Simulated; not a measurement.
# C2H6FNS: ranking of conformers, by script

Wanted for C2H6FNS: a ranking of conformers.

Computed with the Python package of the program. Level of theory: PBE0/6-31G*.

## (1) The structure

The script builds its own geometries from the SMILES CC(N)(F)S.

The script holds or builds the structure itself.

## (2) The script

File c2h6fns.py:

```python
'''Rank force-field conformers of C2H6FNS by single points.'''

from dataclasses import dataclass

import dft as az
from rdkit import Chem
from rdkit.Chem import AllChem


@dataclass(frozen=True)
class Options:
    basis: str = '6-31G*'
    xc: str = 'PBE0'


settings = Options()


def main() -> None:
    rd = Chem.AddHs(Chem.MolFromSmiles('CC(N)(F)S'))
    ids = list(AllChem.EmbedMultipleConfs(rd, numConfs=20, randomSeed=181, pruneRmsThresh=0.4))
    field = [energy for _, energy in AllChem.MMFFOptimizeMoleculeConfs(rd)]
    distinct = {round(e, 2): i for i, e in zip(ids, field)}
    chosen = sorted(distinct.items())[:5]
    found = []
    for force_field, index in chosen:
        geometry = az.Crystal.molecule()
        for atom, xyz in zip(rd.GetAtoms(), rd.GetConformer(index).GetPositions()):
            geometry = geometry.atom(atom.GetSymbol(), xyz.round(5).tolist())
        calc = (
            geometry.calculation()
            .basis(gaussian=settings.basis)
            .functional(settings.xc)
        )
        found.append(calc.run(threads=1).report['free_energy_ev'])
    print('conformer   MMFF (kcal/mol)   this level (kcal/mol)')
    for (force_field, index), e in zip(chosen, found):
        print(f'{index:9d} {force_field - chosen[0][0]:17.2f} {23.060548 * (e - min(found)):17.3f}')


if __name__ == '__main__':
    main()
```

## (3) What the engine is handed

The engine receives this input (first run):

```yaml
crystal:
  periodic: [false, false, false]
  atoms:
    - { symbol: C, position_ang: [-0.18266, 1.04456, -0.6477] }
    - { symbol: C, position_ang: [0.10592, -0.36442, -0.15197] }
    - { symbol: "N", position_ang: [-0.53535, -0.63339, 1.11388] }
    - { symbol: F, position_ang: [-0.40558, -1.24581, -1.04482] }
    - { symbol: S, position_ang: [1.87542, -0.63749, 0.00669] }
    - { symbol: H, position_ang: [0.19003, 1.81452, 0.03719] }
    - { symbol: H, position_ang: [-1.26221, 1.19405, -0.76827] }
    - { symbol: H, position_ang: [0.25884, 1.21069, -1.63717] }
    - { symbol: H, position_ang: [-0.25538, 0.08659, 1.77335] }
    - { symbol: H, position_ang: [-1.53796, -0.54179, 0.97672] }
    - { symbol: H, position_ang: [1.74894, -1.92751, 0.34212] }
basis:
  gaussian:
    orbitals: "6-31G*"
hamiltonian:
  xc: pbe0
```

## (4) Running it

Launch:

```bash
> python c2h6fns.py
```

The program printed:

```text
conformer   MMFF (kcal/mol)   this level (kcal/mol)
        1              0.00             0.000
        0              0.33             3.644
```

Wall time 7.9 s (1 thread of Arm Neoverse V1, shared host); peak memory 0.3 GiB.

## (5) Inputs of later runs

The engine's inputs for the other runs:

Run 2, against run 1:

```diff
@@ -4,11 +4,11 @@
-    - { symbol: C, position_ang: [-0.18266, 1.04456, -0.6477] }
-    - { symbol: C, position_ang: [0.10592, -0.36442, -0.15197] }
-    - { symbol: "N", position_ang: [-0.53535, -0.63339, 1.11388] }
-    - { symbol: F, position_ang: [-0.40558, -1.24581, -1.04482] }
-    - { symbol: S, position_ang: [1.87542, -0.63749, 0.00669] }
-    - { symbol: H, position_ang: [0.19003, 1.81452, 0.03719] }
-    - { symbol: H, position_ang: [-1.26221, 1.19405, -0.76827] }
-    - { symbol: H, position_ang: [0.25884, 1.21069, -1.63717] }
-    - { symbol: H, position_ang: [-0.25538, 0.08659, 1.77335] }
-    - { symbol: H, position_ang: [-1.53796, -0.54179, 0.97672] }
-    - { symbol: H, position_ang: [1.74894, -1.92751, 0.34212] }
+    - { symbol: C, position_ang: [0.3982, 1.14809, -0.23683] }
+    - { symbol: C, position_ang: [-0.14784, -0.07503, 0.47869] }
+    - { symbol: "N", position_ang: [-1.27822, -0.63653, -0.22144] }
+    - { symbol: F, position_ang: [-0.59301, 0.2959, 1.70273] }
+    - { symbol: S, position_ang: [1.1153, -1.34739, 0.674] }
+    - { symbol: H, position_ang: [0.75242, 0.91942, -1.24822] }
+    - { symbol: H, position_ang: [-0.37563, 1.92075, -0.31728] }
+    - { symbol: H, position_ang: [1.2209, 1.59917, 0.32977] }
+    - { symbol: H, position_ang: [-1.70038, -1.29633, 0.42891] }
+    - { symbol: H, position_ang: [-0.92578, -1.19384, -0.99297] }
+    - { symbol: H, position_ang: [1.53405, -1.33422, -0.59736] }
```

## (6) The engine's runs

The 2 runs, in the order started:

| run | energy from run 1 (eV) | SCF cycles | CPU time (s) |
| --- | --- | --- | --- |
| 1 | 0.0000 | 18 | 3.7 |
| 2 | 0.1580 | 18 | 3.6 |

## (7) Outcome

| quantity | value |
| --- | --- |
| runs compared | 2 |
| lowest | run 1 |
| next above it by | 0.158 eV |

The structures are force-field minima, not relaxed at this level. Of those tried, run 1 is lowest; run 2 lies 0.158 eV above it. The conformers keep their force-field geometries.
